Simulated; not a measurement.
Reading a saddle point

A first-order saddle point of C2H4ClF, singlet, PBE0-D4/def2-TZVP, with one imaginary mode of 1751i cm⁻¹:

F1  (-1.381, -0.986, 0.477)
C2  (-0.222, 0.128, -0.620)
H3  (-0.273, -0.615, -1.404)
Cl4  (-1.175, 1.495, -0.912)
C5  (0.751, 0.107, 0.386)
H6  (1.581, -0.576, 0.239)
H7  (0.947, 1.024, 0.927)
H8  (-0.229, -0.577, 0.907)
(Å)

Program: an electronic-structure code. Basis: def2-TZVPP and def2-QZVPP. Cores are frozen in the correlated methods. Extrapolation: Hartree–Fock as exp(−7.88 √X), correlation as X^−2.97.

Task: Which contacts change along the imaginary mode, and what lies on either side? (Judge from chemistry; the calculation decides.)

Result: The calculation gives: The step is C₂H₄ClF (CC(F)Cl) → C₂H₃Cl (C=CCl) + HF, with the molecules in contact on both sides. Shortening one way: F1–H8; lengthening the same way: F1–C2, C5–H8.
```tsv
pair	one side (Å)	saddle (Å)	other side (Å)
F1–H8	2.62	1.30	0.93
F1–C2	1.36	1.95	3.18
C5–H8	1.09	1.30	2.18
```

Task: Which side is lower, and how far does the saddle lie above each? (To be estimated.)

Result: By the calculation: The side with F1–C2, C5–H8 short is lower by 0.617 eV; the saddle lies 2.898 eV above it and 2.282 eV above the other (CCSD(T) at an estimated basis limit (MP2 extrapolated from triple and quadruple zeta, plus CCSD(T) − MP2 in triple zeta); electronic energies).

The T1 diagnostic stays at or below 0.020.

For scale, one of the runs: CCSD(T)/def2-TZVPP, 191 basis functions, launched by `dft run in.yaml --threads 2 --pin off --events-out ev --progress --plain --max-ram 4352MiB`. The run took 80 s on 2 CPU threads of an Arm Neoverse V1 (shared host), with 2.2 GiB of host memory at its peak.
